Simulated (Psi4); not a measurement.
# MN15/aug-cc-pVTZ (density fitting, sweep point 11) run of S2F2 (Difluorodisulfane)

Aim: the energy change on altering one bond length of S2F2 (Difluorodisulfane) at MN15/aug-cc-pVTZ (density fitting, sweep point 11), from 2 runs. 

Program for the calculation: Psi4 1.11.

**1. The system as given**

S2F2 has 4 atoms, charge 0, and is taken as a singlet. SMILES: `FSSF`. Geometry: relaxed at PBE0-D4/def2-TZVP.

Bond lengths: F1–S2 1.631 Å, S2–S3 1.890 Å, S3–F4 1.631 Å. Angles: F1–S2–S3 108.6°, S2–S3–F4 108.6°.

**2. The energy at MN15/aug-cc-pVTZ (density fitting, sweep point 11)**

f2s2.dat

```
memory 1600 MB

molecule {
  F     -1.783750    -0.199930    -0.621590
  S     -0.467670     0.764150    -0.632370
  S      1.044990    -0.276390    -0.184720
  F      1.206410    -0.287820     1.438680
  symmetry c1
}

set globals {
  basis aug-cc-pVTZ
  puream true
  scf_type df
  dft_radial_points 99
  dft_spherical_points 590
}

energy_value, wavefunction = energy("mn15", return_wfn=True)
print_variables()
```

Started as:

```console
psi4 -n 1 f2s2.dat f2s2.out
```

f2s2.out:

```text
[...]
  Running in c1 symmetry.
[...]
  Nuclear repulsion =  230.128319113788450
[...]
  Multiplicity = 1
[...]
  Nalpha       = 25
  Nbeta        = 25
[...]
    Number of basis functions: 192
[...]
   @DF-RKS iter   1:  -995.69084337612821   -7.23899e-02   2.70022e-03 ADIIS/DIIS
[...]
   @DF-RKS iter   8:  -995.76649501749955   -5.47888e-08   3.86958e-07 DIIS
[...]
    Orbital Energies [Eh]
    ---------------------
    Doubly Occupied:
       1A    -87.989693     2A    -87.989654     3A    -24.316657
       4A    -24.316655     5A     -7.833847     6A     -7.833631
       7A     -6.037343     8A     -6.037149     9A     -6.026810
      10A     -6.026266    11A     -6.017147    12A     -6.017147
      13A     -1.265063    14A     -1.260279    15A     -0.895998
      16A     -0.714852    17A     -0.602463    18A     -0.553231
      19A     -0.550767    20A     -0.525817    21A     -0.525223
      22A     -0.491897    23A     -0.407167    24A     -0.350520
      25A     -0.342300
[...]
  @DF-RKS Final Energy:  -995.76649501749955
   => Energetics <=
    Nuclear Repulsion Energy =            230.1283191137884501
    One-Electron Energy =               -1835.7547519016027309
    Two-Electron Energy =                 650.9063585827744873
    DFT Exchange-Correlation Energy =     -41.0464208124597434
    Empirical Dispersion Energy =           0.0000000000000000
    VV10 Nonlocal Energy =                  0.0000000000000000
    Total Energy =                       -995.7664950174995511
[...]
 Multipole Moments:
 ------------------------------------------------------------------------------------
     Multipole            Electronic (a.u.)      Nuclear  (a.u.)        Total (a.u.)
 ------------------------------------------------------------------------------------
 L = 1.  Multiply by 2.5417464519 to convert [e a0] to [Debye]
 Dipole X            :         -0.4071312            0.6946095            0.2874783
 Dipole Y            :         -0.3439790            0.5868381            0.2428591
 Dipole Z            :          0.5762459           -0.9830746           -0.4068287
 Magnitude           :                                                    0.5541966
[...]
```

It took 68 s on 1 thread of Intel Xeon Platinum 8259CL at 2.50GHz (Skylake/Cascade Lake), shared host; peak memory 1.3 GiB.

**3. The distorted shape**

calc.dat

```
memory 1.6 GB

molecule molecule1 {
  0 1
  F     -2.836604    -0.971187    -0.612966
  S     -0.467670     0.764150    -0.632370
  S      1.044990    -0.276390    -0.184720
  F      1.206410    -0.287820     1.438680
  symmetry c1
}

set globals {
  basis                aug-cc-pVTZ
  puream               true
  scf_type             df
  dft_radial_points    99
  dft_spherical_points 590
}

energy('mn15')
```

Started as:

```console
psi4 -i calc.dat -o calc.out -n 1
```

calc.out:

```text
[...]
  Running in c1 symmetry.
[...]
  Nuclear repulsion =  199.515548946766842
[...]
  Multiplicity = 1
[...]
  Nalpha       = 25
  Nbeta        = 25
[...]
    Number of basis functions: 192
[...]
   @DF-RKS iter   1:  -995.33239912924262   -1.92616e-01   4.31483e-03 ADIIS/DIIS
[...]
   @DF-RKS iter  14:  -995.63948586148183   -5.29632e-08   7.71539e-07 DIIS
[...]
    Orbital Energies [Eh]
    ---------------------
    Doubly Occupied:
       1A    -88.083305     2A    -88.013914     3A    -24.378234
       4A    -24.177586     5A     -7.922538     6A     -7.860343
       7A     -6.124603     8A     -6.113173     9A     -6.111228
      10A     -6.060372    11A     -6.056030    12A     -6.044504
      13A     -1.321143    14A     -1.046464    15A     -0.952796
      16A     -0.751652    17A     -0.611722    18A     -0.592719
      19A     -0.592580    20A     -0.479446    21A     -0.456666
      22A     -0.407641    23A     -0.347786    24A     -0.347172
      25A     -0.326633
[...]
  @DF-RKS Final Energy:  -995.63948586148183
   => Energetics <=
    Nuclear Repulsion Energy =            199.5155489467668417
    One-Electron Energy =               -1773.8637358277956082
    Two-Electron Energy =                 619.6477659689207940
    DFT Exchange-Correlation Energy =     -40.9390649493737868
    Empirical Dispersion Energy =           0.0000000000000000
    VV10 Nonlocal Energy =                  0.0000000000000000
    Total Energy =                       -995.6394858614818304
[...]
 Multipole Moments:
 ------------------------------------------------------------------------------------
     Multipole            Electronic (a.u.)      Nuclear  (a.u.)        Total (a.u.)
 ------------------------------------------------------------------------------------
 L = 1.  Multiply by 2.5417464519 to convert [e a0] to [Debye]
 Dipole X            :          1.3741600            1.3279754            2.7021355
 Dipole Y            :          0.0209728            1.0508036            1.0717764
 Dipole Z            :          0.8566255           -0.9882625           -0.1316370
 Magnitude           :                                                    2.9099088
[...]
```

Run time: 97 s. Hardware: 1 thread of Intel Xeon Platinum 8259CL at 2.50GHz (Skylake/Cascade Lake), shared host; peak memory 1.3 GiB.

**4. Summary of results**

Level: MN15/aug-cc-pVTZ (density fitting, sweep point 11).

| quantity | value |
| --- | --- |
| first shape: total energy | -995.76650 Eh |
| first shape: dipole moment | 1.41 D |
| first shape: HOMO energy | -9.31 eV |
| first shape: LUMO energy | -1.02 eV |
| first shape: HOMO–LUMO gap | 8.30 eV |
| distorted shape: total energy | -995.63949 Eh |
| distorted shape: dipole moment | 7.40 D |
| distorted shape: HOMO energy | -8.89 eV |
| distorted shape: LUMO energy | -5.68 eV |
| distorted shape: HOMO–LUMO gap | 3.21 eV |
| energy change with the F1–S2 bond stretched from 1.631 to 2.937 Å | 3.456 eV |

What this shows: One bond (distorted shape) is far stretched, which a spin-restricted single reference describes badly; a broken-symmetry solution may lie lower. With the F1–S2 bond stretched from 1.631 to 2.937 Å the energy rises by 3.46 eV (80 kcal/mol). The first shape isn't relaxed at this level, so the change isn't measured from a minimum. A restricted reference can't describe the breaking bond well at this length.
